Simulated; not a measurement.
Born–Oppenheimer molecular dynamics of FH + HCN (or HNC) (5 atoms, charge 0, multiplicity 1). It starts from a relaxed structure.

These are results of an electronic-structure code, RKS r2SCANh-D4/6-31G*, not measurements.

```yaml
ensemble: NVE (Milne-controlled integrator)
time_step: 0.5 fs
steps_asked: 100
starting_velocities_drawn_for: 100 K
seed: 682967
```

First frame:

```xyz
5
Properties=species:S:1:pos:R:3
F 0.088 -0.107 -2.549
H 0.061 -0.064 -1.614
C -0.051 0.058 1.415
N -0.004 0.015 0.264
H -0.095 0.099 2.484
```

**Question.** What does the run give?

**Answer.** The run went to its last step.

```
steps done                                               : 100
time covered                                             : 50 fs
mean temperature over the second half                    : 49 K
spread of the potential energy over the second half      : 0.8 meV per atom
mean potential energy of the second half above the start : 4.0 meV per atom
```

The conserved energy stayed within 0.0054 meV per atom of its start (net change -0.0002 meV per atom), so the integration is sound. A run of 0.05 ps of so small a system gives no equilibrium averages.

**Question.** What happens to the structure?

**Answer.** The same pairs are bonded in the first frame and the last. Pairs count as bonded within 1.25 times the sum of covalent radii (0.12 Å more for H–H). Another seed would give other details.

**Question.** How do temperature and energy run in time?

**Answer.** 
```
time (fs)  T (K)  potential energy less start (eV)  conserved less start (meV/atom)
      0.0    100                             0.000                             0.00
      4.0     84                             0.006                             0.00
      8.0     61                             0.015                             0.00
     12.0     42                             0.023                             0.00
     16.0     48                             0.020                             0.00
     20.0     58                             0.016                             0.00
     24.0     61                             0.015                             0.00
     28.0     51                             0.019                             0.00
     32.0     37                             0.025                             0.00
     36.0     40                             0.023                             0.00
     40.0     50                             0.019                             0.00
     44.0     63                             0.014                             0.00
     48.0     53                             0.018                             0.00
```

Time of the run: 120 s on 1 thread of Arm Neoverse V2, on a shared host, peak memory 0.09 GiB.
